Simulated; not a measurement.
Born–Oppenheimer molecular dynamics of CH2O2 + CH3F (10 atoms, charge 0, multiplicity 1). It goes on from the last frame of an earlier run, with new velocities.

Method: RKS PBE0/6-31G.

```json
{
 "ensemble": "NVT, Nosé–Hoover chain",
 "time step": "0.5 fs",
 "steps asked": "150",
 "set temperature": "1000 K",
 "thermostat": "time constant 100 fs, chain length 3",
 "temperature schedule": "37 steps to 1000 K, then 113 steps to 250 K",
 "seed": "80485"
}
```

Frames 2.5 fs apart, positions in Å, forces in eV/Å.

Velocities at 10.0 fs (Å/ps):

```
C -0.21 -12.05 1.63
F 3.38 11.41 3.98
H -19.42 -30.94 1.09
H 11.88 -14.62 -14.12
H -26.84 -8.33 -4.00
O 4.08 -11.50 -2.75
C -5.65 2.67 -2.81
O 1.83 7.01 4.35
H -32.52 3.38 -60.96
H -20.64 18.48 -8.31
```

```xyz
10
Properties=species:S:1:pos:R:3:forces:R:3 time_fs=10.0 energy_less_start_eV=0.136 T=870
C -0.157 0.127 -1.729 -0.29 -1.95 1.56
F 1.192 0.209 -1.136 -0.23 -0.16 -0.69
H -0.776 -0.054 -0.814 0.04 0.09 -1.01
H -0.252 -0.720 -2.465 0.53 0.85 0.79
H -0.405 1.058 -2.164 0.00 1.11 -0.58
O 0.977 -0.334 1.550 0.59 -0.37 0.77
C -0.309 -0.227 1.982 1.52 1.34 -0.87
O -1.256 -0.030 1.238 -1.08 -0.34 -0.24
H 1.280 -0.241 0.597 -1.22 0.04 0.42
H -0.355 -0.114 3.071 0.13 -0.61 -0.14
10
Properties=species:S:1:pos:R:3:forces:R:3 time_fs=12.5 energy_less_start_eV=0.191 T=819
C -0.159 0.093 -1.722 -0.72 -0.08 0.51
F 1.200 0.237 -1.127 -0.87 -0.27 -0.65
H -0.818 -0.127 -0.844 0.42 0.18 -0.79
H -0.205 -0.730 -2.475 0.56 0.60 0.65
H -0.467 1.056 -2.183 0.56 -0.52 0.32
O 0.988 -0.363 1.543 -0.39 0.09 -1.46
C -0.318 -0.217 1.974 2.95 0.93 0.17
O -1.254 -0.013 1.247 -2.12 -0.08 -1.52
H 1.162 -0.234 0.486 -0.80 -0.23 2.51
H -0.399 -0.086 3.050 0.42 -0.64 0.25
10
Properties=species:S:1:pos:R:3:forces:R:3 time_fs=15.0 energy_less_start_eV=0.121 T=886
C -0.164 0.059 -1.712 0.38 2.01 -0.23
F 1.205 0.265 -1.121 -1.53 -0.38 -0.50
H -0.839 -0.192 -0.914 -0.17 -0.09 0.57
H -0.126 -0.709 -2.451 0.44 -0.63 -0.52
H -0.498 1.030 -2.187 0.67 -0.98 0.60
O 0.997 -0.392 1.531 -1.86 0.33 -0.79
C -0.313 -0.203 1.966 2.56 0.50 0.98
O -1.260 0.004 1.251 -1.68 0.01 -1.66
H 0.999 -0.241 0.511 0.59 -0.23 1.27
H -0.419 -0.097 3.042 0.59 -0.54 0.28
10
Properties=species:S:1:pos:R:3:forces:R:3 time_fs=17.5 energy_less_start_eV=0.258 T=756
C -0.167 0.033 -1.702 1.60 0.68 -0.33
F 1.205 0.291 -1.115 -1.84 -0.40 -0.22
H -0.867 -0.261 -0.955 -0.20 -0.25 0.94
H -0.021 -0.719 -2.451 0.13 -0.53 -0.41
H -0.493 0.955 -2.159 0.06 0.44 -0.12
O 1.000 -0.420 1.517 -2.27 0.16 2.25
C -0.296 -0.186 1.963 0.63 0.11 1.26
O -1.272 0.021 1.250 0.03 -0.10 -0.62
H 0.869 -0.258 0.594 1.30 0.19 -2.73
H -0.405 -0.139 3.050 0.55 -0.31 -0.03
10
Properties=species:S:1:pos:R:3:forces:R:3 time_fs=20.0 energy_less_start_eV=0.334 T=683
C -0.162 0.010 -1.695 1.62 -1.79 -0.23
F 1.200 0.316 -1.111 -1.76 -0.41 0.16
H -0.901 -0.341 -0.948 0.85 0.20 -0.08
H 0.089 -0.755 -2.470 -0.53 0.54 0.64
H -0.484 0.904 -2.138 -0.48 1.39 -0.67
O 0.994 -0.447 1.509 -2.39 0.74 -0.09
C -0.275 -0.168 1.966 -1.05 -0.35 0.46
O -1.283 0.037 1.246 1.67 -0.18 0.68
H 0.815 -0.269 0.552 1.78 -0.17 -0.76
H -0.358 -0.198 3.056 0.29 0.04 -0.12
10
Properties=species:S:1:pos:R:3:forces:R:3 time_fs=22.5 energy_less_start_eV=0.341 T=678
C -0.149 -0.020 -1.689 0.80 -0.14 -0.98
F 1.188 0.340 -1.106 -1.40 -0.45 0.53
H -0.888 -0.411 -0.941 1.07 0.46 -0.38
H 0.170 -0.765 -2.458 -0.79 0.50 0.52
H -0.498 0.920 -2.149 -0.02 -0.49 0.17
O 0.979 -0.471 1.501 -1.79 1.13 -2.38
C -0.260 -0.152 1.971 -1.82 -0.81 -0.90
O -1.289 0.053 1.244 2.52 -0.16 1.59
H 0.864 -0.288 0.463 1.52 -0.39 1.82
H -0.295 -0.256 3.056 -0.06 0.35 0.00
10
Properties=species:S:1:pos:R:3:forces:R:3 time_fs=25.0 energy_less_start_eV=0.199 T=817
C -0.132 -0.050 -1.687 0.67 2.14 -0.88
F 1.173 0.362 -1.099 -0.90 -0.44 0.65
H -0.818 -0.456 -0.952 0.14 0.13 0.34
H 0.207 -0.751 -2.420 -0.36 -0.59 -0.70
H -0.515 0.912 -2.153 0.19 -1.39 0.53
O 0.958 -0.491 1.486 -0.31 0.79 -1.50
C -0.253 -0.141 1.972 -1.96 -1.10 -1.64
O -1.285 0.068 1.248 2.44 -0.02 1.90
H 1.000 -0.329 0.468 0.41 -0.06 1.35
H -0.235 -0.293 3.055 -0.33 0.55 -0.05
10
Properties=species:S:1:pos:R:3:forces:R:3 time_fs=27.5 energy_less_start_eV=0.126 T=890
C -0.112 -0.071 -1.690 1.27 1.33 -0.27
F 1.155 0.383 -1.090 -0.36 -0.33 0.49
H -0.738 -0.494 -0.943 -0.55 -0.23 0.76
H 0.222 -0.767 -2.419 -0.12 -0.78 -0.89
H -0.524 0.832 -2.131 -0.34 -0.13 -0.09
O 0.936 -0.509 1.465 0.59 0.02 1.56
C -0.255 -0.134 1.964 -1.18 -1.23 -1.57
O -1.273 0.083 1.260 1.38 0.23 1.46
H 1.163 -0.371 0.540 -0.22 0.52 -1.26
H -0.194 -0.299 3.050 -0.48 0.60 -0.20
10
Properties=species:S:1:pos:R:3:forces:R:3 time_fs=30.0 energy_less_start_eV=0.211 T=809
C -0.085 -0.087 -1.694 1.11 -1.78 0.42
F 1.135 0.403 -1.080 0.17 -0.15 0.18
H -0.683 -0.541 -0.897 -0.02 0.15 -0.27
H 0.227 -0.823 -2.463 -0.30 0.38 0.38
H -0.554 0.747 -2.114 -0.92 1.29 -0.73
O 0.915 -0.526 1.449 1.73 -0.30 0.87
C -0.264 -0.134 1.950 0.48 -1.19 -0.65
O -1.255 0.099 1.276 -0.66 0.64 0.17
H 1.311 -0.386 0.560 -1.10 0.51 -0.32
H -0.182 -0.269 3.035 -0.47 0.46 -0.07
10
Properties=species:S:1:pos:R:3:forces:R:3 time_fs=32.5 energy_less_start_eV=0.380 T=649
C -0.054 -0.110 -1.696 -1.02 -0.99 0.00
F 1.116 0.422 -1.069 0.66 0.04 -0.10
H -0.632 -0.581 -0.864 0.19 0.34 -0.89
H 0.216 -0.860 -2.489 0.00 0.75 0.79
H -0.629 0.720 -2.132 0.26 -0.23 0.16
O 0.902 -0.544 1.436 2.82 -0.40 -0.37
C -0.269 -0.140 1.932 2.17 -1.03 0.77
O -1.240 0.117 1.293 -2.83 1.08 -1.45
H 1.393 -0.371 0.560 -1.99 0.26 0.90
H -0.196 -0.213 3.017 -0.26 0.17 0.18
10
Properties=species:S:1:pos:R:3:forces:R:3 time_fs=35.0 energy_less_start_eV=0.413 T=618
C -0.027 -0.137 -1.699 -2.34 0.92 -0.11
F 1.099 0.442 -1.058 0.95 0.18 -0.27
H -0.573 -0.604 -0.878 -0.33 -0.11 -0.28
H 0.208 -0.858 -2.474 0.64 -0.02 -0.07
H -0.691 0.686 -2.144 1.14 -1.03 0.67
O 0.898 -0.564 1.422 1.81 -0.79 1.07
C -0.265 -0.150 1.918 2.26 -0.52 1.67
O -1.235 0.140 1.305 -3.25 1.09 -2.15
H 1.366 -0.339 0.601 -0.98 0.45 -0.68
H -0.226 -0.147 3.008 0.10 -0.18 0.15
10
Properties=species:S:1:pos:R:3:forces:R:3 time_fs=37.5 energy_less_start_eV=0.319 T=711
C -0.011 -0.161 -1.701 -1.67 0.98 0.24
F 1.085 0.462 -1.049 0.95 0.22 -0.27
H -0.534 -0.635 -0.907 -0.78 -0.68 0.55
H 0.236 -0.857 -2.462 0.99 -0.58 -0.69
H -0.692 0.599 -2.120 0.51 0.01 0.14
O 0.901 -0.587 1.413 0.99 -0.98 1.85
C -0.250 -0.164 1.912 0.20 0.47 1.55
O -1.242 0.166 1.310 -1.47 0.45 -1.51
H 1.281 -0.279 0.600 -0.14 0.62 -1.81
H -0.250 -0.091 3.007 0.40 -0.51 -0.05
```

Of the whole run (75 fs, mean temperature of the second half 682 K): The conserved energy stayed within 0.25 meV per atom of its start (net change 0.019 meV per atom), so the integration is sound. The schedule's set-point averaged 499 K over the second half and the system 682 K, so it lags behind the ramp. A run of 0.075 ps of so small a system gives no equilibrium averages. Limits of this set-up: no polarisation functions.

The run took 6.2 min on 1 thread of AMD EPYC 7R43 64-Core Processor (Zen 3), with other jobs on the host, peak memory 0.11 GiB.
